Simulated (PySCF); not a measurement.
Gas-phase reaction: Al(CH3)F2 + F2 + C3H4 (cyclic) ⇌ Al(CH3)2F + C2HF3

Energies from PySCF, thermal terms from the rigid-rotor harmonic-oscillator model, ideal gas at 1 bar. † marks an energy on the PBE0/def2-TZVP geometry and frequencies; other levels use their own. MP2 and CCSD(T) freeze the core. 6-31G* has spherical d functions here. All species are closed-shell singlets. Methyl groups turn as free rotors in Al(CH3)F2, Al(CH3)2F. Al(CH3)F2, Al(CH3)2F: computed as isolated molecules; such fragments, hydroxides, amides, oligomers or adducts are transient or little studied in the gas. MP2 isn't extrapolated to the basis-set limit; its ΔH°(298 K) is -408.2 kJ in def2-SVP and -403.2 kJ in def2-TZVPP. CCSD(T) isn't extrapolated to the basis-set limit; its ΔH°(298 K) is -402.9 kJ in def2-SVP and -399.9 kJ in def2-TZVPP. The harmonic model lacks anharmonicity and excited electronic states, which grow with temperature; levels with a mode under 35 cm⁻¹ are left out.

```json
[
 {"level": "CCSD(T)/def2-SVP†", "ΔE electronic, kJ": "-409", "ΔH°(298 K), kJ": "-403", "ΔS°(298 K), J/K": "-129", "ΔG°(1400 K), kJ": "-227"},
 {"level": "CCSD(T)/def2-TZVPP†", "ΔE electronic, kJ": "-406", "ΔH°(298 K), kJ": "-400", "ΔS°(298 K), J/K": "-129", "ΔG°(1400 K), kJ": "-224"},
 {"level": "HF/6-31G*", "ΔE electronic, kJ": "-457", "ΔH°(298 K), kJ": "-451", "ΔS°(298 K), J/K": "-131", "ΔG°(1400 K), kJ": "-272"},
 {"level": "HF/def2-TZVP†", "ΔE electronic, kJ": "-457", "ΔH°(298 K), kJ": "-451", "ΔS°(298 K), J/K": "-129", "ΔG°(1400 K), kJ": "-275"},
 {"level": "M06-2X/def2-TZVP†", "ΔE electronic, kJ": "-428", "ΔH°(298 K), kJ": "-423", "ΔS°(298 K), J/K": "-129", "ΔG°(1400 K), kJ": "-247"},
 {"level": "MP2/def2-SVP†", "ΔE electronic, kJ": "-414", "ΔH°(298 K), kJ": "-408", "ΔS°(298 K), J/K": "-129", "ΔG°(1400 K), kJ": "-232"},
 {"level": "PBE/def2-SVP", "ΔE electronic, kJ": "-441", "ΔH°(298 K), kJ": "-435", "ΔS°(298 K), J/K": "-129", "ΔG°(1400 K), kJ": "-260"},
 {"level": "PBE/def2-TZVP†", "ΔE electronic, kJ": "-410", "ΔH°(298 K), kJ": "-404", "ΔS°(298 K), J/K": "-129", "ΔG°(1400 K), kJ": "-228"},
 {"level": "PBE0/def2-SVP†", "ΔE electronic, kJ": "-459", "ΔH°(298 K), kJ": "-453", "ΔS°(298 K), J/K": "-129", "ΔG°(1400 K), kJ": "-277"},
 {"level": "r2SCAN/def2-TZVP†", "ΔE electronic, kJ": "-427", "ΔH°(298 K), kJ": "-421", "ΔS°(298 K), J/K": "-129", "ΔG°(1400 K), kJ": "-245"},
 {"level": "LDA/def2-TZVP†", "ΔE electronic, kJ": "-474", "ΔH°(298 K), kJ": "-468", "ΔS°(298 K), J/K": "-129", "ΔG°(1400 K), kJ": "-292"}
]
```
ΔH° is lowest at LDA/def2-TZVP† and highest at CCSD(T)/def2-TZVPP†. No reference value is set beside these.
